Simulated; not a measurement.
**As2⁺, quartet: the ladder up to UCCSDT(Q)**

Geometry: a PBE0/def2-TZVP stationary point for this spin.

```yaml
atoms:
  - { symbol: As, position_ang: [0.0000, 0.0000, 0.0000] }
  - { symbol: As, position_ang: [0.0000, 0.0000, 2.4380] }
```

Basis cc-pVTZ. Correlated methods freeze the noble-gas cores and the filled d shells of p-block atoms, which leaves 9 electrons in 58 orbitals. Prefix R: restricted or restricted open-shell reference; prefix U: unrestricted. Active spaces: valence = (9e, 8o) chosen from the atoms' valence shells. No spin–orbit coupling is included, and no scalar relativity.

Full CI isn't at hand for all of this; UCCSDT(Q) serves as the reference, and is uncertain by about the last step of the cluster series. The frozen core follows each run's orbitals, which can shift R against U totals by a few meV for light atoms and by up to 0.1 eV past Ca.

The UHF ⟨S²⟩ is 3.777. The T1 diagnostic (RCCSD) is 0.0203 and the largest doubles amplitude (RCCSD) is 0.082. The T1 diagnostic (UCCSD) is 0.0173.

Problem. From what is known of these methods and the diagnostics, rank them by the size of their error in total energy against UCCSDT(Q) in cc-pVTZ, smallest first (an estimate: the text doesn't fix the numbers).
A. UCCSD
B. UCCSDT
C. UMP2
D. UHF
E. UCCSD(T)

Solution. B (0.39 kcal/mol), E (1.45 kcal/mol), A (7.62 kcal/mol), C (27.14 kcal/mol), D (129.71 kcal/mol).

All errors are against UCCSDT(Q) in cc-pVTZ. Within each family the higher level lies nearer, as is usual though not guaranteed.

Natural occupations of CASSCF (valence space) about the gap: 1.988 1.978 1.938 1.004 0.996 0.980 0.065 0.049; effectively unpaired electrons, Σ n²(2−n)², 3.04.

Run times: 55 timed runs behind this (inputs of 2 atoms; 1 unconverged or failed) lasted 1.4 s to 3.9 min of wall time each (median 13 s), on one thread of Arm Neoverse V2. Among them: PBE0/cc-pVTZ (3 runs), 3.5 to 13 s each; PBE/cc-pVTZ (3 runs), 2 to 11 s each; CCSD(T)/cc-pVTZ (6 runs), 2.7 s to 2.2 min each; CCSDT(Q)/cc-pVTZ (6 runs), 43 s to 3.9 min each. This isn't a like-for-like benchmark. The hosts were shared, so the times are rough. The program was a development build.
